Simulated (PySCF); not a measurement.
**CH3OSi (SMILES O=C[SiH2]): UCAM-B3LYP/cc-pVTZ**

Aim: the vertical doublet–quartet gap of CH3OSi at UCAM-B3LYP/cc-pVTZ, from 2 runs. The job is set up through a Python script.

The results are computed with PySCF 2.14.0.

**1. The structure to begin with**

CH3OSi has 6 atoms, charge 0, and is taken as a doublet. SMILES: `O=C[SiH2]`. Geometry: relaxed at GFN2-xTB.

Bond lengths: O1–C2 1.230 Å, C2–Si3 1.846 Å, C2–H4 1.110 Å, Si3–H5 1.452 Å, Si3–H6 1.448 Å. Angles: O1–C2–Si3 124.1°, O1–C2–H4 119.3°, Si3–C2–H4 116.7°, C2–Si3–H5 118.9°, C2–Si3–H6 122.6°, H5–Si3–H6 118.6°.

**2. The energy at UCAM-B3LYP/cc-pVTZ**

The input, mol.xyz:

```xyz
6

O     -0.405500    -1.673820     0.915670
C     -0.242670    -0.939410    -0.057320
Si     0.219510     0.844060     0.059210
H     -0.377500    -1.353030    -1.078150
H      0.382310     1.607150    -1.165410
H      0.423850     1.515060     1.325990
```

The input, calc.py:

```python
from pyscf import gto, dft

system = gto.M(
    atom='mol.xyz',
    verbose=4,
    basis='cc-pvtz',
    max_memory=1860,
    spin=1,
)

mf = dft.UKS(system, xc='cam-b3lyp')
mf.conv_tol = 1e-10
mf.grids.level = 4
mf.kernel()
if not mf.converged:
    mf = mf.newton().run(mf.mo_coeff, mf.mo_occ)

e_tot = mf.e_tot
print('Final energy', e_tot)
```

Started as:

```console
$ OMP_NUM_THREADS=1 python calc.py
```

Log:

```text
PySCF version 2.14.0

[... 116 lines left out ...]
converged SCF energy = -404.551660088931  <S^2> = 0.76349242  2S+1 = 2.0134472
Final energy -404.55166008893093
```

It took 73 s on 1 thread of Arm Neoverse V1, shared host; peak memory 0.83 GiB.

**3. The quartet at the same level**

The input, calc.py:

```python
from pyscf import gto, dft

mol = gto.Mole()
mol.atom = '''
O     -0.766284    -3.163061     1.730366
C     -0.458580    -1.775228    -0.108319
Si     0.414814     1.595042     0.111891
H     -0.713372    -2.556856    -2.037408
H      0.722461     3.037073    -2.202306
H      0.800960     2.863048     2.505758
'''
mol.charge = 0
mol.max_memory = 1860
mol.unit = 'bohr'
mol.basis = 'cc-pvtz'
mol.verbose = 4
mol.spin = 3
mol.build()

ks = dft.UKS(mol, xc='cam-b3lyp')
ks.grids.level = 4
ks.conv_tol = 1e-10
ks.kernel()
if not ks.converged:
    ks = ks.newton().run(ks.mo_coeff, ks.mo_occ)

energy = ks.e_tot
print(f'total energy: {energy:.8f} hartree')
```

Started as:

```console
$ OMP_NUM_THREADS=1 python calc.py
```

Log:

```text
PySCF version 2.14.0

[... 55 lines left out ...]
WARN: HOMO -0.0461514454764682 >= LUMO -0.304413174283043
[... 54 lines left out ...]
converged SCF energy = -404.426651702249  <S^2> = 3.7621044  2S+1 = 4.0060476
total energy: -404.42665170 hartree
```

Wall time 65 s (1 thread of Arm Neoverse V1, shared host); peak memory 0.83 GiB.

**4. What came out**

At UCAM-B3LYP/cc-pVTZ:

| quantity | value |
| --- | --- |
| doublet: total energy | -404.55166 Eh |
| doublet: dipole moment | 2.88 D |
| doublet: HOMO energy (highest over α and β) | -7.32 eV |
| doublet: LUMO energy (lowest over α and β) | -2.07 eV |
| doublet: ⟨S²⟩ | 0.763 |
| quartet: total energy | -404.42665 Eh |
| quartet: dipole moment | 1.31 D |
| quartet: HOMO energy (highest over α and β) | -4.80 eV |
| quartet: LUMO energy (lowest over α and β) | -3.27 eV |
| quartet: ⟨S²⟩ | 3.762 |
| vertical energy of the quartet above the doublet | 3.402 eV |

What this shows: At this shape the quartet lies 3.40 eV (328 kJ/mol) above the doublet. Mulliken charges (doublet) run from -0.27 on O1 to +0.12 on Si3. Mulliken charges (quartet) run from -0.16 on C2 to +0.15 on H4.
